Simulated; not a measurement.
System: C2H6BS, charge 0, multiplicity 2. SMILES: CB(C)[S]
Coordinates optimised at B3LYP-D3(BJ)/def2-TZVP:
```
B
C 1 1.5814
H 2 1.0891 1 115.32
H 2 1.0947 3 108.28 1 -122.52
H 2 1.0947 3 108.28 4 -114.97
C 1 1.5814 2 120.15 3 180.00
H 6 1.0891 1 115.32 2 180.00
H 6 1.0947 7 108.28 1 122.52
H 6 1.0947 7 108.28 8 114.97
S 1 1.7597 2 119.93 3 0.00
```
Charge 0, spin multiplicity 2.

Wanted: enthalpy of formation at 298 K, in kcal/mol. Conventions: no dispersion term unless named; valence correlation only; 6-31G* and kin with 6d, 5d where marked; no spin-orbit coupling; non-relativistic; open shells spin-unrestricted. CBS(X,Y): correlation extrapolated as X^-3; Hartree-Fock from the larger set. Ab initio and DFT rows: single points at B3LYP-D3(BJ) geometries, with unscaled harmonic terms from B3LYP/6-31G* at its own minima, enthalpies of formation by atomisation with measured atoms.

```csv
species,coefficient,"E at PBE/6-31G*, Eh","E at wB97X-V/def2-TZVPD, Eh","H(298 K) - E, kcal/mol"
CB(C)[S],+1,-502.52104,-502.83224,53.57
B atom,-1,-24.60094,-24.65384,-
C atom,-2,-37.78288,-37.84665,-
H atom,-6,-0.49743,-0.50049,-
S atom,-1,-397.91041,-398.04881,-
```

The atoms take no thermal term, since their enthalpies of formation at 0 K are used: the result is the sum of coefficient times E, plus the molecule's thermal term, plus number times (enthalpy of formation minus H(298) - H(0)) over the atoms. Measured values of the atoms (G2/97 table in ASE), kcal/mol:

```csv
atom,number,enthalpy of formation of the gas at 0 K,H(298) - H(0) of the element's standard state
B,1,136.20,0.29
C,2,169.98,0.25
H,6,51.63,1.01
S,1,65.66,1.05
```

Coupled cluster is a level with limits of its own, used here on species with T1 under 0.025 (0.045 for open shells) and stable references: CCSD(T)/CBS(aug-cc-pV(T+d)Z,aug-cc-pV(Q+d)Z). Value to compare with, CCSD(T)/CBS(aug-cc-pV(T+d)Z,aug-cc-pV(Q+d)Z): 3.4 kcal/mol. 1 Eh = 627.5095 kcal/mol.

**Question.** Compute it at each level from the table, and compare with CCSD(T)/CBS(aug-cc-pV(T+d)Z,aug-cc-pV(Q+d)Z).

**Answer.** 
- PBE/6-31G*: the sum of coefficient times E is -1.45935 Eh, or -915.76 kcal/mol; the thermal terms add 53.57; the atoms' measured terms add 843.70. Result: -18.5 kcal/mol. Its difference against CCSD(T)/CBS(aug-cc-pV(T+d)Z,aug-cc-pV(Q+d)Z) is -21.9 kcal/mol.
- wB97X-V/def2-TZVPD: the sum of coefficient times E is -1.43335 Eh, or -899.44 kcal/mol; the thermal terms add 53.57; the atoms' measured terms add 843.70. Result: -2.2 kcal/mol. Its difference against CCSD(T)/CBS(aug-cc-pV(T+d)Z,aug-cc-pV(Q+d)Z) is -5.6 kcal/mol.
